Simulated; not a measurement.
The first iterations of a band of BClH2 + ClH (6 atoms, charge 0, multiplicity 1).

Computed with RKS PBE-D4/def2-SVP.

```json
{
  "movable images": "7",
  "climbing image": "yes",
  "spring": "5.0 eV/Å²",
  "optimiser": "quadratic models (default)",
  "start path": "through a guess of the saddle point",
  "force threshold": "0.05 eV/Å",
  "iteration limit": "60",
  "end points": "relaxed"
}
```

Image 0:

```xyz
6
Properties=species:S:1:pos:R:3
B 0.010 0.262 -0.070
H 0.112 0.714 1.051
H 0.961 0.013 -0.777
Cl -1.594 0.253 -0.802
Cl 0.189 -2.227 1.006
H -0.652 -1.915 1.946
```

Image 8:

```xyz
6
Properties=species:S:1:pos:R:3
B 0.010 -0.644 -0.608
H -0.443 0.319 2.353
H 1.043 -0.020 -0.557
Cl -1.479 0.177 -1.020
Cl 0.018 -2.362 -0.280
H -0.124 -0.370 2.467
```

| iteration | highest image above the first end (eV) | largest band force component (eV/Å) |
| --- | --- | --- |
| 1 | 1.841 | 4.040 |
| 2 | 0.718 | 2.004 |
| 3 | 0.280 | 1.323 |
| 4 | 0.418 | 4.246 |
| 5 | 0.290 | 1.999 |

Q: Does the band converge within its limit, and where does its top end?

A: It converged. It ended after 15 iterations with the highest image 0.313 eV above the first end. A vibrational analysis at the climbing image gives one clearly imaginary mode, 569i cm⁻¹: a first-order saddle point. The orbitals stay closed-shell, which can raise the energy where a bond breaks towards radicals; this wasn't checked here.

Run time: 120 s on 1 thread of Arm Neoverse V2 (shared host), peak memory 0.11 GiB.
